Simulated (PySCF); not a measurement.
Species: maleonitrile, C₄H₂N₂.
SMILES with atom numbers: `[N:1]#[C:2]/[CH:3]=[CH:4]\[C:5]#[N:6]` (hydrogens: H7 on C3; H8 on C4)

The same species was optimised twice, with GFN2-xTB and with PBE0-D3(BJ)/def2-SVP (PySCF), and the same property calculations (PySCF, gas phase) were run on both structures.

| coordinate | GFN2-xTB | PBE0-D3(BJ)/def2-SVP | change |
| --- | --- | --- | --- |
| C4–C5 (Å) | 1.409 | 1.424 | +0.015 |
| C2–C3 (Å) | 1.409 | 1.424 | +0.015 |
| C5≡N6 (Å) | 1.146 | 1.159 | +0.013 |
| N1≡C2 (Å) | 1.146 | 1.159 | +0.013 |
| C3=C4 (Å) | 1.340 | 1.347 | +0.007 |
| C3–C4–C5 (°) | 123.0 | 124.2 | +1.2 |
| C2–C3–C4 (°) | 123.1 | 124.2 | +1.1 |
| N1–C2–C3 (°) | 178.6 | 178.4 | -0.2 |
| C4–C5–N6 (°) | 178.6 | 178.4 | -0.2 |

Rotational constants: A = 7543, B = 2727, C = 2003 MHz (GFN2-xTB) against A = 7575, B = 2584, C = 1927 MHz (PBE0-D3(BJ)/def2-SVP). Point groups within 0.08 Å: C2v and C2v.

On the GFN2-xTB structure: HOMO (eV) -8.92 [PBE0/pcSseg-1]; LUMO (eV) -3.12 [PBE0/pcSseg-1]; dipole (D) 5.35 [PBE0/pcSseg-1]; GIAO shielding of N1/N6 (mean) (ppm) -78.6 [PBE0/pcSseg-1]; GIAO shielding of C2/C5 (mean) (ppm) 67.6 [PBE0/pcSseg-1]; GIAO shielding of C3/C4 (mean) (ppm) 60.9 [PBE0/pcSseg-1].

Q: What do these properties become on the PBE0-D3(BJ)/def2-SVP structure?

A: 
```tsv
property	level	on GFN2-xTB	on PBE0-D3(BJ)/def2-SVP	change
HOMO (eV)	PBE0/pcSseg-1	-8.92	-8.91	+0.01
LUMO (eV)	PBE0/pcSseg-1	-3.12	-3.17	-0.05
dipole (D)	PBE0/pcSseg-1	5.35	5.31	-0.04
energy, GFN2-xTB geometry as zero (kcal/mol)	PBE0/pcSseg-1	0.0	-0.5	-0.5
GIAO shielding of N1/N6 (mean) (ppm)	PBE0/pcSseg-1	-78.6	-84.5	-5.9
GIAO shielding of C2/C5 (mean) (ppm)	PBE0/pcSseg-1	67.6	65.6	-2.0
GIAO shielding of C3/C4 (mean) (ppm)	PBE0/pcSseg-1	60.9	58.6	-2.3
```

The heavy atoms differ by 0.043 Å rms after alignment. Among bonds between heavy atoms C2–C3 and C4–C5 change most and about equally (+0.015 Å). Changes are differences of the printed values. Neither structure is proved a minimum here.

Wall time of the runs with 8 atoms in the input: PBE0/pcSseg-1 NMR shielding (2 runs), 5.2 to 14 s each; PBE0-D3(BJ)/def2-SVP geometry optimisation, 20 s. They ran on one thread (processor not recorded). The times give a sense of scale, and aren't a controlled comparison.
